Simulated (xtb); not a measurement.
**CH4NO2P (SMILES OC(O)=NP) at GFN2-xTB**

We compute a geometry optimisation of CH4NO2P. 

Program for the calculation: xtb 6.7.1.

3 further runs of the same task are left out: 3 set aside as unsound or not needed.

## Step 1: Starting point

CH4NO2P: 9 atoms, total charge 0, spin state singlet. SMILES: `OC(O)=NP`. All atoms were displaced at random from a relaxed shape. The run starts from this shape.

Bond lengths: O1–C2 1.378 Å, C2–O3 1.340 Å, C2–N4 1.228 Å, N4–P5 1.713 Å, O1–H6 0.939 Å, O3–H7 0.859 Å, P5–H8 1.380 Å, P5–H9 1.231 Å. Angles: O1–C2–O3 116.4°, O1–C2–N4 126.0°, O3–C2–N4 117.4°, C2–N4–P5 124.9°, C2–O1–H6 114.6°, C2–O3–H7 119.4°, N4–P5–H8 94.1°, N4–P5–H9 96.6°, H8–P5–H9 91.8°.

## Step 2: A structure relaxation at GFN2-xTB

xcontrol

```
$chrg 0
$spin 0
$opt
   hessian=swart
$end
```

geom.xyz

```xyz
9
CH4NO2P
O     -0.071380     1.808240     0.089550
C      0.574960     0.619200     0.346510
O      1.706770     0.697600     1.059690
N      0.169470    -0.501440     0.051830
P     -1.308340    -0.828190    -0.750570
H     -0.909020     1.716040    -0.324190
H      2.186920    -0.006620     1.167250
H     -0.733580    -1.677000    -1.673780
H     -1.650630    -1.771730    -0.037620
```

The run is started by

```
$ xtb geom.xyz -o normal --input xcontrol --gfn2 -P 1 > run.log 2> xtb.err
```

Log:

```text
* xtb version 6.7.1
   ID    Z sym.   atoms
    1    8 O      1, 3
    2    6 C      2
    3    7 N      4
    4   15 P      5
    5    1 H      6-9

           -------------------------------------------------
          |                Calculation Setup                |
           -------------------------------------------------

          program call               : xtb geom.xyz -o normal --input xcontrol --gfn2 -P 1
          coordinate file            : geom.xyz
          omp threads                :                     1

           -------------------------------------------------
          |                 G F N 2 - x T B                 |
           -------------------------------------------------

      * Hamiltonian:
        H0-scaling (s, p, d)           1.850000    2.230000    2.230000
        zeta-weighting                 0.500000
      * Dispersion:
        s8                             2.700000
        a1                             0.520000
        a2                             5.000000
        s9                             5.000000
      * Repulsion:
        kExp                           1.500000    1.000000
        rExp                           1.000000
      * Coulomb:
        alpha                          2.000000
        third order                    shell-resolved
        anisotropic                    true
        a3                             3.000000
        a5                             4.000000
        cn-shift                       1.200000
        cn-exp                         4.000000
        max-rad                        5.000000

          ...................................................
          :                      SETUP                      :
          :.................................................:
          :  # basis functions                  30          :
          :  # atomic orbitals                  29          :
          :  # shells                           15          :
          :  # electrons                        30          :
          :  max. iterations                   250          :
          :  Hamiltonian                  GFN2-xTB          :
          :  restarted?                      false          :
          :  GBSA solvation                  false          :
          :  PC potential                    false          :
          :  electronic temp.          300.0000000     K    :
          :  accuracy                    1.0000000          :
          :  -> integral cutoff          0.2500000E+02      :
          :  -> integral neglect         0.1000000E-07      :
          :  -> SCF convergence          0.1000000E-05 Eh   :
          :  -> wf. convergence          0.1000000E-03 e    :
          :  Broyden damping             0.4000000          :
          :  net charge                          0          :
          :  unpaired electrons                  0          :
          ...................................................

 iter      E             dE          RMSdq      gap      omega  full diag
   1    -17.9163650 -0.179164E+02  0.570E+00    4.67       0.0  T
   2    -17.9259695 -0.960456E-02  0.336E+00    4.44       1.0  T
   3    -17.9263002 -0.330675E-03  0.849E-01    4.40       1.0  T
[... 6 lines of this table left out ...]
  10    -17.9272884 -0.308543E-09  0.289E-04    4.30     115.2  T

   *** convergence criteria satisfied after 10 iterations ***

         #    Occupation            Energy/Eh            Energy/eV
      -------------------------------------------------------------
         1        2.0000           -0.7507961             -20.4302
       ...           ...                  ...                  ...
         9        2.0000           -0.5477271             -14.9044
        10        2.0000           -0.4994990             -13.5921
        11        2.0000           -0.4888259             -13.3016
[... 8 lines of this table left out ...]
        20                          0.0334857               0.9112
       ...                                ...                  ...
        29                          1.3021584              35.4335
      -------------------------------------------------------------
                  HL-Gap            0.1581404 Eh            4.3032 eV
             Fermi-level           -0.3076563 Eh           -8.3718 eV

 SCC (total)                   0 d,  0 h,  0 min,  0.010 sec
 SCC setup                      ...        0 min,  0.000 sec (  1.161%)
 Dispersion                     ...        0 min,  0.000 sec (  0.640%)
 classical contributions        ...        0 min,  0.000 sec (  0.208%)
 integral evaluation            ...        0 min,  0.002 sec ( 15.136%)
 iterations                     ...        0 min,  0.005 sec ( 51.381%)
 molecular gradient             ...        0 min,  0.003 sec ( 29.051%)
 printout                       ...        0 min,  0.000 sec (  2.232%)

[... 3 lines left out ...]
         :: total energy             -17.731534062226 Eh    ::
[... 39 lines left out ...]
          :   energy convergence         0.5000000E-05 Eh   :
          :   grad. convergence          0.1000000E-02 Eh/α :
[... 26 lines left out ...]
 * total energy  :   -17.7315341 Eh     change       -0.1126956E-09 Eh
[... 16 lines left out ...]
 * total energy  :   -17.7629146 Eh     change       -0.3138054E-01 Eh
[... 16 lines left out ...]
 * total energy  :   -17.7657602 Eh     change       -0.2845635E-02 Eh
[... 16 lines left out ...]
 * total energy  :   -17.7670999 Eh     change       -0.1339615E-02 Eh
[... 18 lines left out ...]
 * total energy  :   -17.7673292 Eh     change       -0.2293132E-03 Eh
[... 18 lines left out ...]
 * total energy  :   -17.7674694 Eh     change       -0.1402562E-03 Eh
[... 18 lines left out ...]
 * total energy  :   -17.7675424 Eh     change       -0.7301949E-04 Eh
[... 17 lines left out ...]
 * total energy  :   -17.7675847 Eh     change       -0.4223919E-04 Eh
[... 17 lines left out ...]
 * total energy  :   -17.7676127 Eh     change       -0.2806264E-04 Eh
[... 17 lines left out ...]
 * total energy  :   -17.7676305 Eh     change       -0.1777346E-04 Eh
[... 17 lines left out ...]
 * total energy  :   -17.7676380 Eh     change       -0.7460000E-05 Eh
[... 17 lines left out ...]
 * total energy  :   -17.7676423 Eh     change       -0.4327253E-05 Eh
[... 16 lines left out ...]
 * total energy  :   -17.7676447 Eh     change       -0.2432851E-05 Eh
[... 4 lines left out ...]
   *** GEOMETRY OPTIMIZATION CONVERGED AFTER 13 ITERATIONS ***
[... 2 lines left out ...]
 total energy gain   :        -0.0361107 Eh      -22.6598 kcal/mol
[... 15 lines left out ...]
 final structure:
[... 31 lines left out ...]
          |                Final Singlepoint                |
[... 18 lines left out ...]
          :  -> SCF convergence          0.1000000E-05 Eh   :
          :  -> wf. convergence          0.1000000E-03 e    :
[... 10 lines left out ...]
   *** convergence criteria satisfied after 3 iterations ***
[... 16 lines left out ...]
 SCC (total)                   0 d,  0 h,  0 min,  0.007 sec
 SCC setup                      ...        0 min,  0.000 sec (  1.448%)
 Dispersion                     ...        0 min,  0.000 sec (  0.652%)
 classical contributions        ...        0 min,  0.000 sec (  0.240%)
 integral evaluation            ...        0 min,  0.001 sec ( 21.886%)
 iterations                     ...        0 min,  0.002 sec ( 28.477%)
 molecular gradient             ...        0 min,  0.003 sec ( 44.223%)
 printout                       ...        0 min,  0.000 sec (  2.838%)

         :::::::::::::::::::::::::::::::::::::::::::::::::::::
         ::                     SUMMARY                     ::
         :::::::::::::::::::::::::::::::::::::::::::::::::::::
         :: total energy             -17.767644734835 Eh    ::
         :: gradient norm              0.000688837244 Eh/a0 ::
         :: HOMO-LUMO gap              4.216540093386 eV    ::
         ::.................................................::
         :: SCC energy               -17.897943858910 Eh    ::
         :: -> isotropic ES            0.054517060140 Eh    ::
         :: -> anisotropic ES         -0.002870742802 Eh    ::
         :: -> anisotropic XC          0.001483562998 Eh    ::
         :: -> dispersion             -0.004971238753 Eh    ::
         :: repulsion energy           0.130299124074 Eh    ::
         :: add. restraining           0.000000000000 Eh    ::
         :: total charge               0.000000000000 e     ::
         :::::::::::::::::::::::::::::::::::::::::::::::::::::

           -------------------------------------------------
          |                Property Printout                |
           -------------------------------------------------

    * Orbital Energies and Occupations

         #    Occupation            Energy/Eh            Energy/eV
      -------------------------------------------------------------
         1        2.0000           -0.7575121             -20.6130
       ...           ...                  ...                  ...
         3        2.0000           -0.6864812             -18.6801
         4        2.0000           -0.6754303             -18.3794
         5        2.0000           -0.6547721             -17.8173
[... 20 lines of this table left out ...]
        26                          0.2935401               7.9876
       ...                                ...                  ...
        29                          0.9044783              24.6121
      -------------------------------------------------------------
                  HL-Gap            0.1549550 Eh            4.2165 eV
             Fermi-level           -0.3096193 Eh           -8.4252 eV

     #   Z          covCN         q      C6AA      α(0)
     1   8 O        1.660    -0.361    20.114     6.054
     2   6 C        2.857     0.382    20.542     7.429
     3   8 O        1.662    -0.351    19.920     6.025
[... 5 lines of this table left out ...]
     9   1 H        0.977     0.052     2.283     2.361

 Mol. C6AA /au·bohr⁶  :       1305.645660
 Mol. C8AA /au·bohr⁸  :      40143.451461
 Mol. α(0) /au        :         57.867834

Wiberg/Mayer (AO) data.
largest (>0.10) Wiberg bond orders for each atom

 ---------------------------------------------------------------------------
     #   Z sym  total        # sym  WBO       # sym  WBO       # sym  WBO
 ---------------------------------------------------------------------------
     1   8 O    2.188 --     2 C    1.117     6 H    0.852     4 N    0.137
     2   6 C    3.923 --     4 N    1.635     3 O    1.125     1 O    1.117
     3   8 O    2.193 --     2 C    1.125     7 H    0.864     4 N    0.107
     4   7 N    3.132 --     2 C    1.635     5 P    1.232     1 O    0.137
                             3 O    0.107
     5  15 P    3.270 --     4 N    1.232     9 H    0.967     8 H    0.967
     6   1 H    0.885 --     1 O    0.852
     7   1 H    0.884 --     3 O    0.864
     8   1 H    0.997 --     5 P    0.967
     9   1 H    0.997 --     5 P    0.967
 ---------------------------------------------------------------------------

Topologies differ in total number of bonds
Writing topology from bond orders to xtbtopo.mol

molecular dipole:
                 x           y           z       tot (Debye)
 q only:       -0.025      -0.126      -0.026
   full:       -0.018      -0.420      -0.052       1.077
molecular quadrupole (traceless):
                xx          xy          yy          xz          yz          zz
 q only:        2.864      -3.768      -2.490       1.977      -2.193      -0.374
  q+dip:        1.744      -4.528      -2.071       0.426      -2.710       0.327
   full:        2.025      -3.910      -2.849       0.363      -2.493       0.825

           -------------------------------------------------
          |                Geometry Summary                 |
           -------------------------------------------------

      molecular mass/u    :       93.0217740
   center of mass at/Å    :       -0.0564665       0.1714868      -0.0196479
  moments of inertia/u·Å² :        0.4945520E+02   0.2039437E+03   0.2493410E+03
rotational constants/cm⁻¹ :        0.3408667E+00   0.8265825E-01   0.6760874E-01

 * 8 selected distances

     #   Z          #   Z                                           value/Å
     1   8 O        2   6 C                                       1.3308417
     2   6 C        3   8 O                                       1.3288127
     2   6 C        4   7 N                                       1.2666668
     4   7 N        5  15 P                                       1.7067711 (max)
     1   8 O        6   1 H                                       0.9702167
     3   8 O        7   1 H                                       0.9673694 (min)
     5  15 P        8   1 H                                       1.3974716
     5  15 P        9   1 H                                       1.3986407

 * 5 distinct bonds (by element types)

   Z      Z             #   av. dist./Å        max./Å        min./Å
   6 C    7 N           1     1.2666668     1.2666668     1.2666668
   1 H    8 O           2     0.9687931     0.9702167     0.9673694
   6 C    8 O           2     1.3298272     1.3308417     1.3288127
   1 H   15 P           2     1.3980562     1.3986407     1.3974716
   7 N   15 P           1     1.7067711     1.7067711     1.7067711

optimized geometry written to: xtbopt.xyz

           -------------------------------------------------
          | TOTAL ENERGY              -17.767644734835 Eh   |
          | GRADIENT NORM               0.000688837244 Eh/α |
          | HOMO-LUMO GAP               4.216540093386 eV   |
           -------------------------------------------------

------------------------------------------------------------------------
------------------------------------------------------------------------
 total:
 * wall-time:     0 d,  0 h,  0 min,  0.144 sec
 *  cpu-time:     0 d,  0 h,  0 min,  0.143 sec
 * ratio c/w:     0.998 speedup
 SCF:
 * wall-time:     0 d,  0 h,  0 min,  0.010 sec
 *  cpu-time:     0 d,  0 h,  0 min,  0.010 sec
 * ratio c/w:     1.000 speedup
 ANC optimizer:
 * wall-time:     0 d,  0 h,  0 min,  0.115 sec
 *  cpu-time:     0 d,  0 h,  0 min,  0.114 sec
 * ratio c/w:     0.997 speedup
```

Standard error:

```text
normal termination of xtb
```

It also wrote xtbopt.xyz:

```text
9
 energy: -17.767644734835 gnorm: 0.000688837244 xtb: 6.7.1
O           -0.02805696807297        1.81951123603750        0.14284580466799
C            0.56179454999787        0.64721315839864        0.36405103372089
O            1.71078558074513        0.80071130172481        1.01366685484087
N            0.16830764209637       -0.51297966473664        0.04223564129924
P           -1.29524824663840       -0.79552511349938       -0.78917232640243
H           -0.86419210878533        1.69028012643689       -0.33202018473441
H            2.11376635609132       -0.06623418223942        1.16136701570340
H           -0.72073469081869       -1.67239754940907       -1.71326946871543
H           -1.68125211461531       -1.85447931271333        0.03896562961989
```

Wall time 0.19 s (1 thread of Intel Xeon at 2.70GHz, shared host).

Step by step:

```csv
step,energy from the first frame kept (eV)
0,0.0000
1,-0.8539
2,-0.9313
3,-0.9678
4,-0.9740
5,-0.9779
6,-0.9798
7,-0.9810
8,-0.9818
9,-0.9822
10,-0.9824
11,-0.9826
12,-0.9826
```

After the run. Bond lengths: O1–C2 1.331 Å, C2–O3 1.329 Å, C2–N4 1.267 Å, N4–P5 1.707 Å, O1–H6 0.970 Å, O3–H7 0.967 Å, P5–H8 1.397 Å, P5–H9 1.399 Å. Angles: O1–C2–O3 111.3°, O1–C2–N4 128.8°, O3–C2–N4 119.9°, C2–N4–P5 122.8°, C2–O1–H6 110.2°, C2–O3–H7 109.3°, N4–P5–H8 94.2°, N4–P5–H9 94.2°, H8–P5–H9 91.7°.

## Step 3: Outcome

At GFN2-xTB:

```
                      quantity          value
       total energy at the end   -17.76764 Eh
                 dipole moment         1.08 D
                   HOMO energy      -10.53 eV
                   LUMO energy       -6.32 eV
                 HOMO–LUMO gap        4.22 eV
             dispersion energy  -13.05 kJ/mol
mean polarisability (D4 model)     57.9 bohr³
```

At the final geometry: Bond lengths: O1–C2 1.331 Å, C2–O3 1.329 Å, C2–N4 1.267 Å, N4–P5 1.707 Å, O1–H6 0.970 Å, O3–H7 0.967 Å, P5–H8 1.397 Å, P5–H9 1.399 Å. Angles: O1–C2–O3 111.3°, O1–C2–N4 128.8°, O3–C2–N4 119.9°, C2–N4–P5 122.8°, C2–O1–H6 110.2°, C2–O3–H7 109.3°, N4–P5–H8 94.2°, N4–P5–H9 94.2°, H8–P5–H9 91.7°. The optimisation took 13 steps and changed the energy by -0.983 eV. Mulliken charges run from -0.36 on N4 to +0.38 on C2.
